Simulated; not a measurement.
First ionisation energies of F, Cl, Br in eV. Measured values are NIST's in pymatgen's periodic table, between the lowest fine-structure levels. Functionals: unnamed code, def2-TZVPD. High levels: F CCSD(T)/CBS(aug-cc-pVTZ,aug-cc-pVQZ) + [CCSDT(Q) - CCSD(T)]/aug-cc-pVQZ + [FCI - CCSDT(Q)]/aug-cc-pVDZ + core + X2C; Cl CCSD(T)/CBS(aug-cc-pV(T+d)Z,aug-cc-pV(Q+d)Z) + [CCSDT(Q) - CCSD(T)]/aug-cc-pV(Q+d)Z + [FCI - CCSDT(Q)]/aug-cc-pV(D+d)Z + core + X2C; Br CCSD(T)/CBS(aug-cc-pVTZ,aug-cc-pVQZ) + [CCSDT(Q) - CCSD(T)]/aug-cc-pVQZ + [CCSDTQ - CCSDT(Q)]/aug-cc-pVTZ. Open shells are spin-unrestricted; no spin-orbit coupling. Correlated methods leave the cores frozen (noble-gas shells, and filled d and f shells in the p block). Rows without X2C or -DK are non-relativistic. CBS(X,Y): correlation extrapolated as X^-3, Hartree-Fock from the larger set. A bracket is a step between two methods taken in the basis named. The functionals are non-relativistic, so their misses hold any scalar relativity. '+ core + X2C': CCSD(T) terms for core correlation (cc-pwCVTZ, 1s frozen past Ne) and scalar relativity (cc-pVTZ-DK). Full CI freezes restricted core orbitals, also for open shells; the composite that ends in it estimates full CI at the basis-set limit. Spin-orbit coupling, left out, lowers both the atom and the ion, so much of it cancels in these ionisation energies; what remains grows down the group. Br's high level has no core or X2C term, so its miss also holds core correlation and scalar relativity. The column CCSD(T)/CBS is the first term of each high level.

```tsv
atom	spins	measured	PBE	PBE0	r2SCAN	B3LYP	CCSD(T)/CBS	high level
F	doublet to triplet	17.42	17.65	17.44	17.54	17.72	17.42	17.43
Cl	doublet to triplet	12.97	12.98	12.96	13.01	13.07	12.99	12.99
Br	doublet to triplet	11.81	11.82	11.83	11.90	11.95	11.86	11.86
```

**Question.** Give each level's mean, mean absolute and median absolute error against the measured values, and its worst case.

**Answer.** PBE: mean +0.08, mean absolute 0.08, median absolute 0.01, worst F (+0.23); PBE0: mean +0.01, mean absolute 0.02, median absolute 0.02, worst F and Br (+0.02 each, a tie at this rounding); r2SCAN: mean +0.08, mean absolute 0.08, median absolute 0.09, worst F (+0.12); B3LYP: mean +0.18, mean absolute 0.18, median absolute 0.14, worst F (+0.30); CCSD(T)/CBS: mean +0.02, mean absolute 0.02, median absolute 0.02, worst Br (+0.05); high level: mean +0.03, mean absolute 0.03, median absolute 0.02, worst Br (+0.05) eV.
